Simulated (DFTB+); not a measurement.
# C3H4O (SMILES OC1=CC1): DFTB2-D4, part 2 of 2

DFTB+ 25.1. Earlier steps stand in the parts before.

### Step 3. The distorted shape

File geo.xyz:

```xyz
8

O     -0.771334     1.554216    -0.563726
C     -0.087764     0.679046     0.166074
C      0.624886     0.382786     1.209054
C      0.348526    -0.745434     0.235314
H     -1.236620     1.001260    -1.589040
H      1.100496     0.643806     2.118664
H      1.141306    -1.102644    -0.416336
H     -0.367944    -1.519864     0.496144
```

File dftb_in.hsd:

```
Geometry = xyzFormat {
  <<< "geo.xyz"
}

Hamiltonian = DFTB {
  SCC = Yes
  SlaterKosterFiles = Type2FileNames {
    Prefix = "slakos/"
    Separator = ""
    Suffix = ".spl"
    LowerCaseTypeName = Yes
  }
  MaxAngularMomentum {
    O = "p"
    C = "p"
    H = "s"
  }
  SCCTolerance = 1e-08
  MaxSCCIterations = 300
  Filling = Fermi {
    Temperature [Kelvin] = 300
  }
  SpinPolarisation = Colinear {
    UnpairedElectrons = 0
  }
  SpinConstants {
    ShellResolvedSpin = No
    O = -0.028
    C = -0.023
    H = -0.072
  }
  Dispersion = DftD4 {
    s6 = 1.0
    s8 = 1.2916225
    s9 = 0.0
    a1 = 0.5965326
    a2 = 4.8778602
  }
}

Analysis {
  PrintForces = Yes
}

Options {
  WriteResultsTag = Yes
}

ParserOptions {
  ParserVersion = 14
}
```

Run with:

```console
$ dftb+ > dftb.out
```

Standard output:

```text
|  DFTB+ development version (commit: a23bfb2)

Reading input file 'dftb_in.hsd'
Parser version: 14

--------------------------------------------------------------------------------
Reading SK-files:
./slakos/oo.spl
./slakos/oc.spl
./slakos/oh.spl
./slakos/cc.spl
./slakos/ch.spl
./slakos/hh.spl
Done.

Processed input in HSD format written to 'dftb_pin.hsd'

Starting initialization...
--------------------------------------------------------------------------------
OpenMP threads:              1
Chosen random seed:          592088116
Current stacksize:           unlimited
Mode:                        Static calculation
Self consistent charges:     Yes
SCC-tolerance:                 0.100000E-07
Max. scc iterations:                    300
Shell resolved Hubbard:      No
Spin polarisation:           Yes
Nr. of up electrons:            11.000000
Nr. of down electrons:          11.000000
Periodic boundaries:         No
Electronic solver:           Relatively robust
Mixer:                       Broyden mixer
Mixing parameter:                  0.200000
Nr. of chrg. vec. in memory:            300
Max. SCC-cycles:                        300
Electronic temperature:              0.950045E-03 H      0.258520E-01 eV
Initial charges:             Set automatically (system chrg:   0.000E+00)
Included shells:             O:  s, p
                             C:  s, p
                             H:  s
Using DFT-D4 dispersion corrections
Spin coupling constants:     O   1(s)-1(s):  -0.280000E-01
                             O   1(s)-2(p):  -0.280000E-01
                             O   2(p)-1(s):  -0.280000E-01
                             O   2(p)-2(p):  -0.280000E-01
                             C   1(s)-1(s):  -0.230000E-01
                             C   1(s)-2(p):  -0.230000E-01
                             C   2(p)-1(s):  -0.230000E-01
                             C   2(p)-2(p):  -0.230000E-01
                             H   1(s)-1(s):  -0.720000E-01
Extra options:
                             Mulliken analysis
                             Force calculation
Force type                   original

--------------------------------------------------------------------------------

***  Geometry step: 0

 iSCC Total electronic   Diff electronic      SCC error
    1   -0.10077046E+02    0.00000000E+00    0.58409061E+00
    2   -0.10082260E+02   -0.10077046E+02    0.16584734E+00
    3   -0.10087773E+02   -0.52136431E-02    0.10235782E+00
    4   -0.10091158E+02   -0.55132755E-02    0.13261904E-01
    5   -0.10091195E+02   -0.33852246E-02    0.21209311E-02
    6   -0.10091197E+02   -0.36689979E-04    0.78639319E-03
    7   -0.10091198E+02   -0.26400620E-05    0.29766050E-03
    8   -0.10091198E+02   -0.33210500E-06    0.10493024E-03
    9   -0.10091198E+02   -0.20154630E-07    0.15462353E-04
   10   -0.10091198E+02   -0.24524827E-08    0.33961301E-05
   11   -0.10091198E+02   -0.24588331E-10    0.11757015E-05
   12   -0.10091198E+02   -0.37410075E-11    0.30635645E-06
   13   -0.10091198E+02   -0.19717561E-12    0.42793158E-10

Total Energy:                       -9.8133762444 H         -267.0356 eV
Extrapolated to 0K:                 -9.8133762444 H         -267.0356 eV
Total Mermin free energy:           -9.8133762444 H         -267.0356 eV
Force related energy:               -9.8133762444 H         -267.0356 eV

--------------------------------------------------------------------------------
--------------------------------------------------------------------------------
SCC                                    +       0.01 ( 79.9%)       0.02 ( 86.4%)
--------------------------------------------------------------------------------
Missing                                +       0.00 ( 20.1%)       0.00 ( 13.6%)
Total                                  =       0.01 (100.0%)       0.02 (100.0%)
--------------------------------------------------------------------------------
```

detailed.out:

```text
Fermi distribution function

Calculation with static geometry

********************************************************************************
 iSCC Total electronic   Diff electronic      SCC error
   13   -0.10091198E+02   -0.19717561E-12    0.42793158E-10
********************************************************************************

 Total charge:     0.00000000

 Atomic gross charges (e)
 Atom           Charge
    1      -0.27050680
    2       0.23072055
    3      -0.26490200
    4      -0.17742829
    5       0.24269688
    6       0.13793179
    7       0.05079993
    8       0.05068795

Nr. of electrons (up):     11.00000000
Atom populations (up)
 Atom       Population
    1       3.13525340
    2       1.88463973
    3       2.13245100
    4       2.08871415
    5       0.37865156
    6       0.43103410
    7       0.47460004
    8       0.47465603

l-shell populations (up)
 Atom Sh.   l       Population
    1   1   0       0.88125031
    1   2   1       2.25400309
    2   1   0       0.53988295
    2   2   1       1.34475677
    3   1   0       0.60647538
    3   2   1       1.52597562
    4   1   0       0.60955944
    4   2   1       1.47915471
    5   1   0       0.37865156
    6   1   0       0.43103410
    7   1   0       0.47460004
    8   1   0       0.47465603

Orbital populations (up)
 Atom Sh.   l   m       Population  Label
    1   1   0   0       0.88125031  s
    1   2   1  -1       0.77896901  p_y
    1   2   1   0       0.65869298  p_z
    1   2   1   1       0.81634111  p_x
    2   1   0   0       0.53988295  s
    2   2   1  -1       0.43163350  p_y
    2   2   1   0       0.46959242  p_z
    2   2   1   1       0.44353085  p_x
    3   1   0   0       0.60647538  s
    3   2   1  -1       0.51208944  p_y
    3   2   1   0       0.46232617  p_z
    3   2   1   1       0.55156001  p_x
    4   1   0   0       0.60955944  s
    4   2   1  -1       0.41510420  p_y
    4   2   1   0       0.54964853  p_z
    4   2   1   1       0.51440198  p_x
    5   1   0   0       0.37865156  s
    6   1   0   0       0.43103410  s
    7   1   0   0       0.47460004  s
    8   1   0   0       0.47465603  s

Nr. of electrons (down):     11.00000000
Atom populations (down)
 Atom       Population
    1       3.13525340
    2       1.88463973
    3       2.13245100
    4       2.08871415
    5       0.37865156
    6       0.43103410
    7       0.47460004
    8       0.47465603

l-shell populations (down)
 Atom Sh.   l       Population
    1   1   0       0.88125031
    1   2   1       2.25400309
    2   1   0       0.53988295
    2   2   1       1.34475677
    3   1   0       0.60647538
    3   2   1       1.52597562
    4   1   0       0.60955944
    4   2   1       1.47915471
    5   1   0       0.37865156
    6   1   0       0.43103410
    7   1   0       0.47460004
    8   1   0       0.47465603

Orbital populations (down)
 Atom Sh.   l   m       Population  Label
    1   1   0   0       0.88125031  s
    1   2   1  -1       0.77896901  p_y
    1   2   1   0       0.65869298  p_z
    1   2   1   1       0.81634111  p_x
    2   1   0   0       0.53988295  s
    2   2   1  -1       0.43163350  p_y
    2   2   1   0       0.46959242  p_z
    2   2   1   1       0.44353085  p_x
    3   1   0   0       0.60647538  s
    3   2   1  -1       0.51208944  p_y
    3   2   1   0       0.46232617  p_z
    3   2   1   1       0.55156001  p_x
    4   1   0   0       0.60955944  s
    4   2   1  -1       0.41510420  p_y
    4   2   1   0       0.54964853  p_z
    4   2   1   1       0.51440198  p_x
    5   1   0   0       0.37865156  s
    6   1   0   0       0.43103410  s
    7   1   0   0       0.47460004  s
    8   1   0   0       0.47465603  s

Spin  up
Fermi level:                        -0.0953103540 H           -2.5935 eV
Band energy:                        -4.7532959539 H         -129.3438 eV
TS:                                  0.0000000000 H            0.0000 eV
Band free energy (E-TS):            -4.7532959539 H         -129.3438 eV
Extrapolated E(0K):                 -4.7532959539 H         -129.3438 eV
Input / Output electrons (up):     11.0000000000     11.0000000000

Spin  down
Fermi level:                        -0.0953103540 H           -2.5935 eV
Band energy:                        -4.7532959539 H         -129.3438 eV
TS:                                  0.0000000000 H            0.0000 eV
Band free energy (E-TS):            -4.7532959539 H         -129.3438 eV
Extrapolated E(0K):                 -4.7532959539 H         -129.3438 eV
Input / Output electrons (down):     11.0000000000     11.0000000000

Energy H0:                         -10.1043292984 H         -274.9528 eV
Energy SCC:                          0.0131315681 H            0.3573 eV
Energy SPIN:                         0.0000000000 H            0.0000 eV
Total Electronic energy:           -10.0911977303 H         -274.5955 eV
Repulsive energy:                    0.2796950900 H            7.6109 eV
Dispersion energy:                  -0.0018736042 H           -0.0510 eV
Total energy:                       -9.8133762444 H         -267.0356 eV
Extrapolated to 0:                  -9.8133762444 H         -267.0356 eV
Total Mermin free energy:           -9.8133762444 H         -267.0356 eV
Force related energy:               -9.8133762444 H         -267.0356 eV

Non-constrained calculation

SCC converged

Total Forces
    1     -0.046057199093     -0.025303332952     -0.087957479363
    2     -0.017463641953     -0.008662367686     -0.032902992588
    3      0.014322533998     -0.019892736405      0.014498979086
    4      0.000485136703      0.017206972732      0.008963699567
    5      0.039299482554      0.041472561219      0.084195980137
    6      0.008750712986      0.007153549390      0.017795220809
    7      0.009403427133     -0.003484378817     -0.007777185141
    8     -0.008740452328     -0.008490267479      0.003183777493

Maximal derivative component:        0.879575E-01 au

Dipole moment:   -0.27962707   -0.06452445   -0.49255524 au
Dipole moment:   -0.71074116   -0.16400479   -1.25195066 Debye
```

Wall time 0.08 s (1 thread of Intel Xeon Platinum 8488C (Sapphire Rapids), shared host).

### Step 4. Outcome

This closing draws on all 2 parts.

At DFTB2-D4:

| quantity | value |
| --- | --- |
| first shape: total energy | -9.84976 Eh |
| first shape: dipole moment | 1.48 D |
| first shape: HOMO energy | -5.40 eV |
| first shape: LUMO energy | 0.43 eV |
| first shape: HOMO–LUMO gap | 5.83 eV |
| first shape: dispersion energy | -4.73 kJ/mol |
| first shape: largest force on an atom | 1.515 eV/Å |
| distorted shape: total energy | -9.81338 Eh |
| distorted shape: dipole moment | 1.45 D |
| distorted shape: HOMO energy | -5.40 eV |
| distorted shape: LUMO energy | 0.21 eV |
| distorted shape: HOMO–LUMO gap | 5.61 eV |
| distorted shape: dispersion energy | -4.92 kJ/mol |
| distorted shape: largest force on an atom | 5.269 eV/Å |
| energy change with the O1–H5 bond stretched from 0.965 to 1.254 Å | 0.990 eV |

In words: With the O1–H5 bond stretched from 0.965 to 1.254 Å the energy rises by 0.99 eV (95.5 kJ/mol). The first shape isn't relaxed at this level, so the change isn't measured from a minimum. The largest force (first shape) is 1.52 eV/Å: the shape isn't a stationary point for this species at this level. The dipole (first shape) comes from point charges on the atoms alone, without atomic dipoles, so it is partial. The dipole (distorted shape) comes from point charges on the atoms alone, without atomic dipoles, so it is partial. Mulliken charges (distorted shape) run from -0.27 on O1 to +0.24 on H5.
